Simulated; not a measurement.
# AlH4OSi (SMILES [AlH][O][SiH3]), step by step

We compute a structure relaxation (doublet AlH4OSi, UHF/STO-3G), then a structure relaxation (doublet AlH4OSi, UHF/STO-3G), then a band of images between two shapes (doublet AlH4OSi, UHF/STO-3G), then a saddle-point search (doublet AlH4OSi, UHF/STO-3G), then the harmonic vibrations (doublet AlH4OSi, UHF/STO-3G), then a single-point energy (doublet AlH4OSi, UCCSD(T)/aug-cc-pVDZ) of AlH4OSi and its partners. 

The results are computed with an electronic-structure code.

### 1 Starting point

AlH4OSi has 7 atoms, charge 0, and is taken as a doublet. SMILES: `[AlH][O][SiH3]`. The coordinates come from a PBE0-D4/def2-TZVP relaxation. The run starts from this shape.

Bond lengths: Al1–O2 1.689 Å, O2–Si3 1.627 Å, Al1–H4 1.609 Å, Si3–H5 1.487 Å, Si3–H6 1.487 Å, Si3–H7 1.488 Å. Angles: Al1–O2–Si3 169.6°, O2–Al1–H4 116.0°, O2–Si3–H5 110.0°, O2–Si3–H6 110.2°, O2–Si3–H7 110.3°, H5–Si3–H6 108.8°, H5–Si3–H7 108.7°, H6–Si3–H7 108.8°.

### 2 A structure relaxation at UHF/STO-3G (run 1)

run.yaml reads:

```yaml
crystal:
  periodic: [false, false, false]
  atoms:
    - {symbol: Al, position_ang: [-1.643700, -1.503700, -0.201100]}
    - {symbol: O, position_ang: [-0.403000, -0.368600, -0.047300]}
    - {symbol: Si, position_ang: [0.870900, 0.567400, 0.335800]}
    - {symbol: H, position_ang: [-2.580100, -1.352800, -1.500200]}
    - {symbol: H, position_ang: [1.204400, 1.463600, -0.802700]}
    - {symbol: H, position_ang: [0.554900, 1.401200, 1.526200]}
    - {symbol: H, position_ang: [2.057800, -0.275200, 0.643500]}
basis:
  gaussian:
    orbitals: STO-3G
magnetization:
  spin_polarized: true
  initial_magnetization: 1
hamiltonian:
  xc: hf
relax: {}
```

Run with:

```console
$ dft run run.yaml --threads 1 --pin off --max-ram 2610MiB --events-out events.jsonl --progress --plain --runs-dir runs
```

What it wrote:

```text
Warning: RAYON_NUM_THREADS=1 ignored (pool sized by the plan → 1); use --threads N
The last accepted step is kept in runs//last_step.txt (removed where the run ends without a failure and the disk answers)
[... 92 lines left out ...]
Total energy: -16348.08017209 eV, -600.7808651976 hartree
[... 7 lines left out ...]
Dipole moment:    -0.045693    -0.268713     0.410161 e Å
```

Run time: 8.4 s. Hardware: 1 thread of Intel Xeon 6975P-C (Granite Rapids), shared host; peak memory 0.14 GiB.

Step by step:

| step | energy from the first frame kept (eV) | largest force (eV/Å) |
| --- | --- | --- |
| 1 | 0.0000 | 1.9120 |
| 2 | -0.3427 | 1.1635 |
| 3 | -0.3619 | 0.3497 |
| 4 | -0.3788 | 0.2394 |
| 5 | -0.3833 | 0.2774 |
| 6 | -0.4099 | 0.3466 |
| 7 | -0.4653 | 0.3998 |
| 8 | -0.4881 | 0.1032 |
| 9 | -0.4912 | 0.0348 |
| 10 | -0.4913 | 0.0111 |
| 11 | -0.4913 | 0.0151 |
| 12 | -0.4913 | 0.0144 |
| 13 | -0.4914 | 0.0045 |

After the run. Bond lengths: Al1–O2 1.673 Å, O2–Si3 1.647 Å, Al1–H4 1.501 Å, Si3–H5 1.424 Å, Si3–H6 1.427 Å, Si3–H7 1.427 Å. Angles: Al1–O2–Si3 129.7°, O2–Al1–H4 109.4°, O2–Si3–H5 110.1°, O2–Si3–H6 112.0°, O2–Si3–H7 112.0°, H5–Si3–H6 107.9°, H5–Si3–H7 107.9°, H6–Si3–H7 106.8°.

### 3 Rotamer: a geometry optimisation at UHF/STO-3G (run 2)

input.yaml reads:

```yaml
crystal:
  periodic: [false, false, false]
  atoms:
    - {symbol: Al, position_ang: [-1.643700, -1.503700, -0.201100]}
    - {symbol: O, position_ang: [-0.403000, -0.368600, -0.047300]}
    - {symbol: Si, position_ang: [0.870900, 0.567400, 0.335800]}
    - {symbol: H, position_ang: [-2.720546, -1.537142, 0.993287]}
    - {symbol: H, position_ang: [1.204400, 1.463600, -0.802700]}
    - {symbol: H, position_ang: [0.554900, 1.401200, 1.526200]}
    - {symbol: H, position_ang: [2.057800, -0.275200, 0.643500]}
basis:
  gaussian:
    orbitals: STO-3G
magnetization:
  spin_polarized: true
  initial_magnetization: 1
hamiltonian:
  xc: hf
relax: {}
```

Run with:

```console
$ dft run input.yaml --threads 1 --pin off --max-ram 2610MiB --events-out events.jsonl --progress --plain --runs-dir runs
```

What it wrote, shortened:

```text
Warning: RAYON_NUM_THREADS=1 ignored (pool sized by the plan → 1); use --threads N
[... 1 set-up line as earlier in the session ...]
[... 160 lines left out ...]
Total energy: -16348.06795798 eV, -600.7804163374 hartree
[... 7 lines left out ...]
Dipole moment:    -0.344600    -0.238955    -0.176560 e Å
```

It took 9.6 s on 1 thread of Intel Xeon 6975P-C (Granite Rapids), shared host; peak memory 0.14 GiB.

The path in brief:

| step | energy from the first frame kept (eV) | largest force (eV/Å) |
| --- | --- | --- |
| 1 | 0.0000 | 1.8995 |
| 2 | -0.3300 | 1.1946 |
| 3 | -0.3519 | 0.3442 |
| 4 | -0.3584 | 0.2096 |
| 5 | -0.3884 | 0.8246 |
| 6 | -0.4224 | 0.4321 |
| 7 | -0.4644 | 0.0920 |
| 8 | -0.4646 | 0.3172 |
| 9 | -0.4748 | 0.0434 |
| 10 | -0.4756 | 0.0086 |
| 11 | -0.4732 | 0.2880 |
| 12 | -0.4765 | 0.0868 |
| 13 | -0.4762 | 0.1855 |
| 14 | -0.4773 | 0.0598 |
| 15 | -0.4778 | 0.0608 |
| 16 | -0.4782 | 0.0994 |
| 17 | -0.4785 | 0.0715 |
| 18 | -0.4790 | 0.0237 |
| 19 | -0.4792 | 0.0315 |
| 20 | -0.4793 | 0.0373 |
| 21 | -0.4794 | 0.0221 |
| 22 | -0.4794 | 0.0196 |
| 23 | -0.4795 | 0.0171 |
| 24 | -0.4795 | 0.0080 |

After the run. Bond lengths: Al1–O2 1.666 Å, O2–Si3 1.645 Å, Al1–H4 1.503 Å, Si3–H5 1.425 Å, Si3–H6 1.427 Å, Si3–H7 1.427 Å. Angles: Al1–O2–Si3 131.1°, O2–Al1–H4 111.8°, O2–Si3–H5 109.9°, O2–Si3–H6 112.1°, O2–Si3–H7 112.1°, H5–Si3–H6 107.7°, H5–Si3–H7 107.7°, H6–Si3–H7 107.2°.

### 4 A band of images between two shapes at UHF/STO-3G (run 3)

molecule.yaml reads:

```yaml
crystal:
  periodic: [false, false, false]
  atoms:
    - {symbol: Al, position_ang: [-1.501657, -1.307678, -0.071002]}
    - {symbol: O, position_ang: [-0.444556, -0.104939, -0.555630]}
    - {symbol: Si, position_ang: [0.824587, 0.568357, 0.248988]}
    - {symbol: H, position_ang: [-2.493086, -1.572667, -1.166695]}
    - {symbol: H, position_ang: [1.446157, 1.560408, -0.561457]}
    - {symbol: H, position_ang: [0.415541, 1.189591, 1.467278]}
    - {symbol: H, position_ang: [1.814215, -0.401172, 0.592717]}
basis:
  gaussian:
    orbitals: STO-3G
magnetization:
  spin_polarized: true
  initial_magnetization: 1
neb:
  images: 5
  max_iterations: 60
  optimiser: fire
  final_atoms:
    - {symbol: Al, position_ang: [-1.708788, -1.276787, -0.153555]}
    - {symbol: O, position_ang: [-0.487787, -0.241084, -0.613222]}
    - {symbol: Si, position_ang: [0.676200, 0.516046, 0.268756]}
    - {symbol: H, position_ang: [-1.699372, -1.527275, 1.328680]}
    - {symbol: H, position_ang: [1.496352, 1.305323, -0.588080]}
    - {symbol: H, position_ang: [0.121366, 1.382232, 1.257806]}
    - {symbol: H, position_ang: [1.522784, -0.410897, 0.947302]}
hamiltonian:
  xc: hf
```

Run with:

```console
$ dft run molecule.yaml --threads 1 --pin off --max-ram 2610MiB --events-out events.jsonl --progress --plain --runs-dir runs
```

What it wrote:

```text
Warning: RAYON_NUM_THREADS=1 ignored (pool sized by the plan → 1); use --threads N
[... 1538 lines left out ...]
Total energy: -16347.97110791 eV, -600.7768571627 hartree
[... 7 lines left out ...]
Dipole moment:    -0.003731    -0.341441    -0.310766 e Å
this run last wrote the band of iteration 59 to runs//neb_band.json
```

It took 1.7 min on 1 thread of Intel Xeon 6975P-C (Granite Rapids), shared host.

### 5 Saddle: a saddle-point search at UHF/STO-3G (run 4)

job.yaml reads:

```yaml
basis:
  gaussian:
    orbitals: STO-3G
crystal:
  periodic: [false, false, false]
  atoms:
    - {symbol: Al, position_ang: [-1.326902, -1.311244, -1.032907]}
    - {symbol: O, position_ang: [-0.499801, 0.105943, -0.751026]}
    - {symbol: Si, position_ang: [0.746387, 0.574452, 0.195642]}
    - {symbol: H, position_ang: [-2.308701, -1.609727, 0.066463]}
    - {symbol: H, position_ang: [1.472084, 1.631812, -0.425618]}
    - {symbol: H, position_ang: [0.313302, 1.034986, 1.474204]}
    - {symbol: H, position_ang: [1.664832, -0.494321, 0.427442]}
total_charge: 0
saddle:
  max_steps: 60
hamiltonian:
  xc: hf
magnetization:
  spin_polarized: true
  initial_magnetization: 1
```

Run with:

```console
$ dft run job.yaml --threads 1 --pin off --max-ram 2610MiB --events-out events.jsonl --progress --plain --runs-dir runs
```

What it wrote:

```text
Warning: RAYON_NUM_THREADS=1 ignored (pool sized by the plan → 1); use --threads N
[... 699 lines left out ...]
Total energy: -16347.97633671 eV, -600.7770493177 hartree
[... 7 lines left out ...]
Dipole moment:     0.041962    -0.448093    -0.131110 e Å
```

It took 47 s on 1 thread of Intel Xeon 6975P-C (Granite Rapids), shared host.

The path in brief:

| step | energy from the first frame kept (eV) | largest force (eV/Å) |
| --- | --- | --- |
| 1 | 0.0000 | 0.0599 |
| 2 | 0.0006 | 0.0516 |
| 3 | 0.0059 | 0.0935 |
| 4 | 0.0057 | 0.0572 |
| 5 | 0.0054 | 0.0762 |
| 6 | 0.0054 | 0.1030 |
| 7 | 0.0045 | 0.0258 |
| 8 | 0.0026 | 0.2144 |
| 9 | 0.0018 | 0.1071 |
| 10 | 0.0014 | 0.0204 |
| 11 | 0.0002 | 0.1152 |
| 12 | -0.0002 | 0.2748 |
| 13 | -0.0019 | 0.1294 |
| 14 | -0.0023 | 0.0257 |
| 15 | -0.0028 | 0.0477 |
| 16 | -0.0033 | 0.0137 |
| 17 | -0.0040 | 0.0382 |
| 18 | -0.0044 | 0.1408 |
| 19 | -0.0050 | 0.0363 |
| 20 | -0.0052 | 0.0293 |
| 21 | -0.0052 | 0.0014 |

After the run. Bond lengths: Al1–O2 1.666 Å, O2–Si3 1.632 Å, Al1–H4 1.504 Å, Si3–H5 1.425 Å, Si3–H6 1.427 Å, Si3–H7 1.428 Å. Angles: Al1–O2–Si3 136.0°, O2–Al1–H4 111.1°, O2–Si3–H5 110.3°, O2–Si3–H6 112.2°, O2–Si3–H7 111.7°, H5–Si3–H6 107.9°, H5–Si3–H7 107.7°, H6–Si3–H7 106.7°.

### 6 Saddle: the harmonic vibrations at UHF/STO-3G (run 5)

in.yaml reads:

```yaml
crystal:
  periodic: [false, false, false]
  atoms:
    - {symbol: Al, position_ang: [-1.271437, -1.504205, -0.776615]}
    - {symbol: O, position_ang: [-0.333076, -0.127472, -0.798539]}
    - {symbol: Si, position_ang: [0.791935, 0.542959, 0.175526]}
    - {symbol: H, position_ang: [-2.588671, -1.250175, -0.095767]}
    - {symbol: H, position_ang: [1.255891, 1.771510, -0.376447]}
    - {symbol: H, position_ang: [0.283698, 0.811813, 1.482055]}
    - {symbol: H, position_ang: [1.922860, -0.312530, 0.343988]}
basis:
  gaussian:
    orbitals: STO-3G
magnetization:
  spin_polarized: true
  initial_magnetization: 1
phonons:
  temperatures:
    t_min: 200
    t_max: 1000
    t_step: 200
hamiltonian:
  xc: hf
```

Run with:

```console
$ dft run in.yaml --threads 1 --pin off --max-ram 2610MiB --events-out events.jsonl --progress --plain --runs-dir runs
```

What it wrote:

```text
Warning: RAYON_NUM_THREADS=1 ignored (pool sized by the plan → 1); use --threads N
[... 232 lines left out ...]
WARN: phonons: modes at or below zero, which the zero-point energy, F, S and C_V leave out: 1, the lowest at -189.52 cm⁻¹. A minimum has none, and a first-order saddle one
Total energy: -16347.97634196 eV, -600.7770495106 hartree
[... 7 lines left out ...]
Dipole moment:     0.041962    -0.448094    -0.131108 e Å
Vibrations: -189.52 77.14 120.67 675.98 846.74 878.87 883.06 1219.84 1248.18 1257.38 1275.43 2503.13 2832.82 2863.92 2883.50 cm⁻¹, zero-point energy 1.212979 eV
```

Wall time 12 s (1 thread of Intel Xeon 6975P-C (Granite Rapids), shared host).

### 7 Saddle: a single-point energy at UCCSD(T)/aug-cc-pVDZ (run 6)

job.yaml reads:

```yaml
crystal:
  periodic: [false, false, false]
  atoms:
    - {symbol: Al, position_ang: [-1.271437, -1.504205, -0.776615]}
    - {symbol: O, position_ang: [-0.333076, -0.127472, -0.798539]}
    - {symbol: Si, position_ang: [0.791935, 0.542959, 0.175526]}
    - {symbol: H, position_ang: [-2.588671, -1.250175, -0.095767]}
    - {symbol: H, position_ang: [1.255891, 1.771510, -0.376447]}
    - {symbol: H, position_ang: [0.283698, 0.811813, 1.482055]}
    - {symbol: H, position_ang: [1.922860, -0.312530, 0.343988]}
basis:
  gaussian: {orbitals: aug-cc-pVDZ}
magnetization: {spin_polarized: true, initial_magnetization: 1}
correlation: {method: ccsd_t}
scf: {omitted_lower_state_checks: [cluster_reference]}
```

Run with:

```console
$ dft run job.yaml --threads 1 --pin off --max-ram 2610MiB --events-out events.jsonl --progress --plain --runs-dir runs
```

What it wrote, shortened:

```text
Warning: RAYON_NUM_THREADS=1 ignored (pool sized by the plan → 1); use --threads N
Functional definition: HF
  name "HF"
[...]
1104 factors; integrals over basis functions are off by at most 6.0e-4 eV
[...]
mean field -16546.95335996 eV, -608.0893200507 hartree, gradient 2.4e-6 eV, S^2 0.755250; 0 other end points of the search recorded, 0 dependent functions left out
11 core orbitals not correlated: weight in the atoms' cores, before any rotation towards them, 1.000 or more for the frozen orbitals, at most 0.000 for the correlated occupied ones
reference -16546.95335996 eV, -608.0893200507 hartree; 9, 8 occupied and 93, 94 virtual orbitals, 1104 factors
second order -9.63461034 eV of doubles, -0.00000000 eV of singles
cycle   1  -10.14052218 eV  change   -5.1e-1 eV  update   9.2e-2
[...]
cycle  11  -10.57946139 eV  change   -2.7e-6 eV  update   1.3e-5
perturbative correction -0.28258214 eV, -0.0103847022 hartree
Total energy: -16557.81540349 eV, -608.4884927878 hartree
Checks for a lower state left out: cluster_reference
```

It took 17 s on 1 thread of Intel Xeon 6975P-C (Granite Rapids), shared host; peak memory 1.1 GiB.

### 8 What came out

```
                                                   quantity                  value
                 run 1, UHF/STO-3G: total energy at the end          -600.78087 Eh
                           run 1, UHF/STO-3G: dipole moment                 2.37 D
                                    run 1, UHF/STO-3G: ⟨S²⟩                  0.756
                           rotamer: total energy at the end          -600.78042 Eh
                                     rotamer: dipole moment                 2.19 D
                                              rotamer: ⟨S²⟩                  0.755
                            run 3, UHF/STO-3G: total energy          -600.77686 Eh
                           run 3, UHF/STO-3G: dipole moment                 2.22 D
                     saddle, run 4: total energy at the end          -600.77705 Eh
                               saddle, run 4: dipole moment                 2.25 D
                                        saddle, run 4: ⟨S²⟩                  0.756
                                saddle, run 5: total energy          -600.77705 Eh
                               saddle, run 5: dipole moment                 2.25 D
                                        saddle, run 5: ⟨S²⟩                  0.756
                    saddle, run 5: largest force on an atom             0.001 eV/Å
                  saddle, run 5: lowest harmonic wavenumber  190i cm⁻¹ (imaginary)
                 saddle, run 5: highest harmonic wavenumber              2884 cm⁻¹
                                saddle, run 6: total energy          -608.48849 Eh
saddle, run 6: correlation energy (11 core orbitals frozen)             -399.2 mEh
                              saddle, run 6: (T) correction             -10.38 mEh
                                        saddle, run 6: ⟨S²⟩                  0.755
                               saddle, run 6: T1 diagnostic                  0.016
```

In words: The optimisation (run 1, UHF/STO-3G) took 12 steps and changed the energy by -0.491 eV. Mulliken charges (run 1, UHF/STO-3G) run from -0.64 on O2 to +0.80 on Si3; they depend strongly on the basis. The optimisation (rotamer) took 23 steps and changed the energy by -0.479 eV. Mulliken charges (rotamer) run from -0.66 on O2 to +0.81 on Si3; they depend strongly on the basis. Mulliken charges (run 3, UHF/STO-3G) run from -0.66 on O2 to +0.82 on Si3; they depend strongly on the basis. Mulliken charges (saddle, run 4) run from -0.66 on O2 to +0.82 on Si3.
